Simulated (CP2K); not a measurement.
**AlSiPH6 (SMILES [AlH2][SiH2]P) at AM1**

Aim: the vertical singlet–triplet gap of AlSiPH6 at AM1, from 2 runs. 

Program for the calculation: CP2K 2026.2.

6 further runs of the same task are left out: 2 that didn't finish, 4 set aside as unsound or not needed.

## (1) The molecule

The species is AlSiPH6 (9 atoms), meant as a singlet with charge 0. SMILES: `[AlH2][SiH2]P`. Geometry: a rough force-field guess. This is one conformer, not always the lowest.

Bond lengths: Al1–Si2 2.300 Å, Si2–P3 2.200 Å, Al1–H4 1.561 Å, Al1–H5 1.647 Å, Si2–H6 1.485 Å, Si2–H7 1.489 Å, P3–H8 1.519 Å, P3–H9 1.478 Å. Some angles: Al1–Si2–P3 108.1°, Al1–Si2–H6 110.0°, Al1–Si2–H7 110.0°, P3–Si2–H6 110.3°, P3–Si2–H7 109.9°, Si2–Al1–H4 121.4°, Si2–Al1–H5 120.6°, Si2–P3–H8 92.0°, Si2–P3–H9 94.3°, H6–Si2–H7 108.5°.

## (2) Energy and gradient at AM1

Contents of run.inp:

```
&GLOBAL
    PROJECT run
    RUN_TYPE ENERGY_FORCE
    PRINT_LEVEL MEDIUM
&END GLOBAL

&FORCE_EVAL
    METHOD Quickstep
    &DFT
        CHARGE 0
        MULTIPLICITY 1
        &QS
            METHOD AM1
            EPS_DEFAULT 1.0E-10
            &SE
                &COULOMB
                    CUTOFF [angstrom] 50
                    RC_RANGE [angstrom] 0
                &END COULOMB
                &EXCHANGE
                    CUTOFF [angstrom] 50
                    RC_RANGE [angstrom] 0
                &END EXCHANGE
            &END SE
        &END QS
        &POISSON
            PERIODIC NONE
            POISSON_SOLVER ANALYTIC
        &END POISSON
        &SCF
            SCF_GUESS ATOMIC
            EPS_SCF 1.0E-07
            MAX_SCF 80
            ADDED_MOS 2
            &DIAGONALIZATION
                ALGORITHM STANDARD
            &END DIAGONALIZATION
            &MIXING
                METHOD DIRECT_P_MIXING
                ALPHA 0.4
            &END MIXING
        &END SCF
        &PRINT
            &MOMENTS
                PERIODIC F
                REFERENCE COM
                MAX_MOMENT 1
            &END MOMENTS
            &MO ON
                ENERGIES T
                OCCUPATION_NUMBERS T
                NDIGITS 6
                &EACH
                    QS_SCF 0
                &END EACH
                ADD_LAST NUMERIC
            &END MO
            &HIRSHFELD OFF
            &END HIRSHFELD
        &END PRINT
    &END DFT
    &SUBSYS
        &CELL
            ABC [angstrom] 19.8 19.7 20.4
            PERIODIC NONE
        &END CELL
        &COORD
            Al     8.759650    10.283800     9.053400
            Si    10.717650     9.814100    10.165600
            P     10.407050     7.986900    11.351700
            H      8.157450     9.289500     8.011600
            H      7.978750    11.713100     9.296200
            H     11.083350    10.948000    11.052300
            H     11.821250     9.602700     9.188700
            H     11.703650     8.196300    12.114600
            H      9.599650     8.662500    12.388400
        &END COORD
    &END SUBSYS
    &PRINT
        &FORCES ON
        &END FORCES
    &END PRINT
&END FORCE_EVAL
```

The run is started by

```console
$ OMP_NUM_THREADS=1 cp2k.psmp -i run.inp -o run.out
```

What it wrote (excerpt; [...] marks lines left out):

```text
CP2K| version string:                                       CP2K version 2026.2
[...]
 GLOBAL| Method name                                                        CP2K
[...]
 GLOBAL| Run type                                                   ENERGY_FORCE
[...]
                             - Atoms:                                          9
[...]
                             - Spherical basis functions:                     18
[...]
 Number of electrons:                                                         18
[...]
     1 P_Mix/Diag. 0.40E+00    0.0     0.82098514        -9.3554695208 -9.36E+00
[...]
    28 DIIS/Diag.  0.31E-07    0.0     0.00000007       -12.5377711230 -4.26E-14
  *** SCF run converged in    28 steps ***
  Core-core repulsion energy [eV]:                            659.92728804875367
  Core Hamiltonian energy [eV]:                              -480.45499115501616
  Two-electron integral energy [eV]:                        -1041.28479925692181
  Electronic energy [eV]:                                   -1001.09739078347718
  Total energy [eV]:                                         -341.17010273472340
  Atomic reference energy [eV]:                               343.21836513716045
  Heat of formation [kcal/mol]:                                47.23405684602471
[...]
 SE_DIPOLE| Moment [Debye]         -0.81523536      -2.37854257      -1.14601686
 SE_DIPOLE| Derivative [a.u.]       0.00000000       0.00000000       0.00000000
 ENERGY| Total FORCE_EVAL ( QS ) energy [hartree]            -12.537771123041278
 FORCES| Atomic forces [hartree/bohr]
 FORCES|   Atom     x               y               z               |f|
 FORCES|      1 -5.32087957E-02  2.66633239E-02 -2.63782845E-02   6.50993293E-02
 FORCES|      2  2.72582229E-02  6.34105345E-03  3.79285769E-03   2.82419093E-02
 FORCES|      3  2.30807872E-02  2.47884590E-02  6.09832153E-02   6.97577450E-02
 FORCES|      4  1.11003718E-02  1.96135616E-02  2.02252327E-02   3.02815140E-02
 FORCES|      5  2.19374752E-02 -4.12473344E-02 -6.90984707E-03   4.72264905E-02
 FORCES|      6 -1.49817010E-03 -5.40607705E-03 -3.49589942E-03   6.60995427E-03
 FORCES|      7 -5.89635675E-03  1.09335799E-03  4.26944968E-03   7.36143024E-03
 FORCES|      8 -4.26158950E-02 -1.11091107E-02 -2.51493631E-02   5.07150600E-02
 FORCES|      9  1.98423605E-02 -2.07372337E-02 -2.73373614E-02   3.96368952E-02
 FORCES| Sum     2.77555756E-17  1.11022302E-16 -4.16333634E-17
 FORCES| Total atomic force                                       1.21777094E-16
[...]
```

Wall time 0.42 s (1 thread of Arm Neoverse N1, shared host); peak memory 0.14 GiB.

## (3) The triplet, same level

Contents of qs.inp:

```
&GLOBAL
    PROJECT qs
    RUN_TYPE ENERGY_FORCE
    PRINT_LEVEL MEDIUM
&END GLOBAL

&FORCE_EVAL
    METHOD QS
    &DFT
        MULTIPLICITY 3
        UNRESTRICTED_KOHN_SHAM T
        &QS
            METHOD AM1
            EPS_DEFAULT 1.0E-10
            &SE
                &COULOMB
                    CUTOFF [angstrom] 50
                    RC_RANGE [angstrom] 0
                &END COULOMB
                &EXCHANGE
                    CUTOFF [angstrom] 50
                    RC_RANGE [angstrom] 0
                &END EXCHANGE
            &END SE
        &END QS
        ! cluster boundary conditions
        &POISSON
            PERIODIC NONE
            POISSON_SOLVER ANALYTIC
        &END POISSON
        ! SCF settings
        &SCF
            SCF_GUESS ATOMIC
            EPS_SCF 1.0E-07
            MAX_SCF 40
            &OT
                MINIMIZER CG
                PRECONDITIONER FULL_SINGLE_INVERSE
            &END OT
            &OUTER_SCF
                EPS_SCF 1.0E-07
                MAX_SCF 10
            &END OUTER_SCF
        &END SCF
        &PRINT
            &MOMENTS
                PERIODIC F
                REFERENCE COM
                MAX_MOMENT 1
            &END MOMENTS
            &MO_CUBES
                NLUMO 3
                NHOMO -1
                WRITE_CUBE F
            &END MO_CUBES
            &HIRSHFELD OFF
            &END HIRSHFELD
        &END PRINT
    &END DFT
    &SUBSYS
        &CELL
            ABC 19.8 19.7 20.4
            PERIODIC NONE
        &END CELL
        &COORD
            Al     8.759650    10.283800     9.053400
            Si    10.717650     9.814100    10.165600
            P     10.407050     7.986900    11.351700
            H      8.157450     9.289500     8.011600
            H      7.978750    11.713100     9.296200
            H     11.083350    10.948000    11.052300
            H     11.821250     9.602700     9.188700
            H     11.703650     8.196300    12.114600
            H      9.599650     8.662500    12.388400
        &END COORD
    &END SUBSYS
    ! extra output
    &PRINT
        &FORCES ON
        &END FORCES
    &END PRINT
&END FORCE_EVAL
```

The run is started by

```console
$ OMP_NUM_THREADS=1 cp2k.psmp qs.inp > qs.out
```

What it wrote (excerpt; [...] marks lines left out):

```text
CP2K| version string:                                       CP2K version 2026.2
[...]
 GLOBAL| Method name                                                        CP2K
[...]
 GLOBAL| Run type                                                   ENERGY_FORCE
[...]
                             - Atoms:                                          9
[...]
                             - Spherical basis functions:                     18
[...]
 Number of electrons:                                                         10
[...]
     1 OT CG       0.80E-01    0.0     0.10938066       -10.4665433063 -1.05E+01
[...]
    19 OT CG       0.65E+00    0.0     0.00000009       -12.4398897487 -4.44E-12
  *** SCF run converged in    19 steps ***
  Core-core repulsion energy [eV]:                            659.92728804875367
  Core Hamiltonian energy [eV]:                              -478.23352808979683
  Two-electron integral energy [eV]:                        -1040.40075008660210
  Electronic energy [eV]:                                    -998.43390313309794
  Total energy [eV]:                                         -338.50661508434428
  Atomic reference energy [eV]:                               343.21836513716045
  Heat of formation [kcal/mol]:                               108.65554607367825
[...]
 ENERGY| Total FORCE_EVAL ( QS ) energy [hartree]            -12.439889748672734
 FORCES| Atomic forces [hartree/bohr]
 FORCES|   Atom     x               y               z               |f|
 FORCES|      1 -9.04727843E-02  3.27305334E-02 -4.58167549E-02   1.06563538E-01
 FORCES|      2  6.79914760E-02 -4.66043321E-03  2.73907398E-02   7.34493912E-02
 FORCES|      3  1.87130394E-02  2.68940888E-02  5.69868973E-02   6.57341336E-02
 FORCES|      4  1.52518956E-02  1.62303887E-02  2.03285942E-02   3.01545614E-02
 FORCES|      5  2.53191186E-02 -3.80478837E-02 -3.50391655E-03   4.58364119E-02
 FORCES|      6 -4.93193168E-03 -5.11175050E-03 -5.24695693E-03   8.83088333E-03
 FORCES|      7 -9.96283957E-03  1.97695197E-03  2.50804046E-03   1.04621594E-02
 FORCES|      8 -4.14766075E-02 -9.32057774E-03 -2.53305788E-02   4.94855571E-02
 FORCES|      9  1.95686336E-02 -2.06913176E-02 -2.73160646E-02   3.94617464E-02
 FORCES| Sum     2.22044605E-16  1.52655666E-16 -1.87350135E-16
 FORCES| Total atomic force                                       3.28188410E-16
[...]
```

Run time: 1.9 s. Hardware: 1 thread of Arm Neoverse N1, shared host; peak memory 0.14 GiB.

## (4) What came out

At AM1:

```
                                          quantity           value
                             singlet: total energy    -12.53777 Eh
                            singlet: dipole moment          2.76 D
                              singlet: HOMO energy       -10.11 eV
                              singlet: LUMO energy        -1.85 eV
                            singlet: HOMO–LUMO gap         8.26 eV
singlet: heat of formation at this unrelaxed shape   47.2 kcal/mol
                 singlet: largest force on an atom      3.587 eV/Å
                             triplet: total energy    -12.43989 Eh
                            triplet: dipole moment          2.73 D
triplet: heat of formation at this unrelaxed shape  108.7 kcal/mol
                 triplet: largest force on an atom      5.480 eV/Å
  vertical energy of the triplet above the singlet        2.663 eV
```

At this shape the triplet lies 2.66 eV (61 kcal/mol) above the singlet. The largest force (singlet) is 3.59 eV/Å: the shape isn't a stationary point for this species at this level.
